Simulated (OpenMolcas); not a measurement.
# singlet CF+, step by step

Aim: a series of 9 runs (HF/cc-pVTZ, CASSCF(10,8)/cc-pVTZ, CASPT2(10,8)/cc-pVTZ, CASPT2[IPEA 0](10,8)/cc-pVTZ, SC-NEVPT2(10,8)/cc-pVTZ, PC-NEVPT2(10,8)/cc-pVTZ, MC-PDFT[tPBE](10,8)/cc-pVTZ, MC-PDFT[ftPBE](10,8)/cc-pVTZ, and more) of singlet CF+. 

The results are computed with OpenMolcas 26.06.

## Step 1: Starting point

CF+: 2 atoms, total charge +1, spin state singlet. SMILES of the parent species: `[C]F`. The shape is that of a PBE0-D4/def2-TZVP optimisation. That shape belongs to the parent species and isn't relaxed for this state.

Bond lengths: C1–F2 1.268 Å.

## Step 2: The energy at HF/cc-pVTZ (run 1)

step1.input reads:

```
* CF Hartree-Fock
>>> EXPORT MOLCAS_PRINT=2

&GATEWAY
  BASLIB=$CurrDir
  COORD
  2
  angstrom
  C        0.000000       0.000000       0.003080
  F        0.000000       0.000000       1.271320
  BASIS=cc-pVTZ
  GROUP=NoSym

&SEWARD

&SCF
  CHARGE=1
  PRORBITALS=1 1
```

The basis set cc-pVTZ is read from a file made from the Basis Set Exchange's data (not shown).

The run is started by

```bash
$ export MOLCAS_MEM=1860
$ pymolcas step1.input > step1.log
```

What it wrote (excerpt; [...] marks lines left out):

```text
--- Start Module: gateway ---
[...]
--- Stop Module: gateway /rc=_RC_ALL_IS_WELL_ ---
--- Start Module: seward ---
[...]
      Basis functions           60
--- Stop Module: seward /rc=_RC_ALL_IS_WELL_ ---
--- Start Module: scf ---
[...]
       Convergence after  13 Iterations
[...]
::    Total SCF energy                               -136.8747601644
[...]
      Total spin, S                                     0.0000000000
[...]
      Total electronic charge=   14.000000
      Total            charge=    1.000000
[...]
      Dipole Moment (debye):
      Origin of the operator (angstrom)=    0.0000    0.0000    0.7804
                   X= -1.9502E-16               Y=  2.0161E-16               Z= -2.2270E+00           Total=  2.2270E+00
      Center of Charge (angstrom)
[...]
--- Stop Module: scf /rc=_RC_ALL_IS_WELL_ ---
[...]
```

Wall time 2.1 s (1 thread of Arm Neoverse V1, shared host); peak memory 0.39 GiB.

## Step 3: A single-point energy at CASSCF(10,8)/cc-pVTZ (run 2)

step2.inp reads:

```
>>> EXPORT MOLCAS_PRINT=2

&GATEWAY
  BasLib = $CurrDir
  Coord
  2
  angstrom
  C        0.000000       0.000000       0.003080
  F        0.000000       0.000000       1.271320
  Basis = cc-pVTZ
  Group = NoSym

&SEWARD

&RASSCF
  FileOrb = $CurrDir/step1.ScfOrb
  Spin = 1
  Nactel = 10 0 0
  Inactive = 2
  Ras2 = 8
  OrbListing = Few
  OrbAppear = Compact
```

The basis set cc-pVTZ is read from a file made from the Basis Set Exchange's data (not shown).

The run is started by

```bash
$ export MOLCAS_MEM=1860
$ pymolcas step2.inp > step2.log
```

What it wrote (excerpt; [...] marks lines left out):

```text
--- Start Module: gateway ---
[...]
--- Stop Module: gateway /rc=_RC_ALL_IS_WELL_ ---
--- Start Module: seward ---
[...]
      Basis functions           60
--- Stop Module: seward /rc=_RC_ALL_IS_WELL_ ---
--- Start Module: rasscf ---
[...]
      Number of active orbitals                  8
[...]
      Spin quantum number                      0.0
[...]
      Active orbitals                            8
[...]
      Number of CSFs                          1176
[...]
      Number of root(s) required                 1
[...]
 ###    WARNING: Large orbital rotation.                                     ###
 ###############################################################################
      Molecular orbital  10 of symmetry 1 MO space 2  weight is    0.352240
[...]
 ###    WARNING: Large orbital rotation.                                     ###
 ###############################################################################
      Molecular orbital  14 of symmetry 1 MO space 3  weight is    0.485456
[...]
      Convergence after 14 iterations
[...]
      printout of CI-coefficients larger than  0.05 for root  1
      energy=    -137.008306
      conf/sym  11111111     Coeff  Weight
             1  22222000  -0.97457 0.94978
            91  22202200   0.07623 0.00581
           112  22ud2ud0   0.06897 0.00476
           137  2u2d2u0d   0.06224 0.00387
           174  22022020   0.07623 0.00581
           199  2ud220ud   0.06224 0.00387
[...]
      Natural orbitals and occupation numbers for root  1
      sym 1:   1.998981   1.971006   1.966423   1.966423   1.993248   0.036658   0.036658   0.030603
      ************************************************************************************************************************
      *                                                    Final results                                                     *
[...]
::    RASSCF root number  1 Total energy:   -137.00830616
[...]
      Total electronic charge=   14.000000
      Total            charge=    1.000000
[...]
      Dipole Moment (debye):
      Origin of the operator (angstrom)=    0.0000    0.0000    0.7804
                   X= -7.0053E-15               Y=  1.1286E-15               Z= -1.5208E+00           Total=  1.5208E+00
      Center of Charge (angstrom)
[...]
--- Stop Module: rasscf /rc=_RC_ALL_IS_WELL_ ---
[...]
```

Wall time 3.3 s (1 thread of Arm Neoverse V1, shared host); peak memory 0.39 GiB.

Runs 3 to 6 aren't shown in full; the table further down has their settings and results.

## Step 4: A single-point energy at MC-PDFT[tPBE](10,8)/cc-pVTZ (run 7)

step7.input reads:

```
&GATEWAY
BasLib
$CurrDir
Coord
2
angstrom
C        0.000000       0.000000       0.003080
F        0.000000       0.000000       1.271320
Basis
cc-pVTZ
Group
NoSym
&SEWARD
&RASSCF
FileOrb
$CurrDir/step2.RasOrb
Spin
1
Nactel
10 0 0
Inactive
2
Ras2
8
OrbListing
Few
OrbAppear
Compact
&MCPDFT
KSDFT
T:PBE
```

The basis set cc-pVTZ is read from a file made from the Basis Set Exchange's data (not shown).

The run is started by

```bash
$ export MOLCAS_MEM=1860
$ pymolcas step7.input > step7.log
```

What it wrote (excerpt; [...] marks lines left out):

```text
--- Start Module: gateway ---
[...]
--- Stop Module: gateway /rc=_RC_ALL_IS_WELL_ ---
[...]
      Basis functions           60
[...]
--- Start Module: rasscf ---
[...]
      Number of active orbitals                  8
[...]
      Spin quantum number                      0.0
[...]
      Active orbitals                            8
[...]
      Number of CSFs                          1176
[...]
      Number of root(s) required                 1
[...]
      Convergence after  7 iterations
[...]
      printout of CI-coefficients larger than  0.05 for root  1
      energy=    -137.008306
      conf/sym  11111111     Coeff  Weight
             1  22222000  -0.97457 0.94978
            91  22202200   0.07622 0.00581
           112  22ud2ud0   0.06896 0.00476
           137  2u2d2u0d   0.06224 0.00387
           174  22022020   0.07622 0.00581
           199  2ud220ud   0.06224 0.00387
[...]
      Natural orbitals and occupation numbers for root  1
      sym 1:   1.998981   1.971007   1.966422   1.966422   1.993248   0.036658   0.036658   0.030603
      ************************************************************************************************************************
      *                                                    Final results                                                     *
[...]
::    RASSCF root number  1 Total energy:   -137.00830616
[...]
      Total electronic charge=   14.000000
      Total            charge=    1.000000
[...]
      Dipole Moment (debye):
      Origin of the operator (angstrom)=    0.0000    0.0000    0.7804
                   X=  5.5895E-15               Y=  4.0242E-16               Z= -1.5208E+00           Total=  1.5208E+00
      Center of Charge (angstrom)
[...]
--- Stop Module: rasscf /rc=_RC_ALL_IS_WELL_ ---
[...]
--- Start Module: mcpdft ---
[...]
 ###    WARNING: Deprecation warning: KSDF should be replaced                ###
 ###    with FUNC keyword                                                    ###
 ###############################################################################
[...]
::    MCPDFT root number  1 Total energy:   -137.29388309
--- Stop Module: mcpdft /rc=_RC_ALL_IS_WELL_ ---
[...]
```

Wall time 3 s (1 thread of Arm Neoverse V1, shared host); peak memory 0.39 GiB.

Run 8 isn't shown in full; the table further down has it.

(Continued in part 2 of 2.)
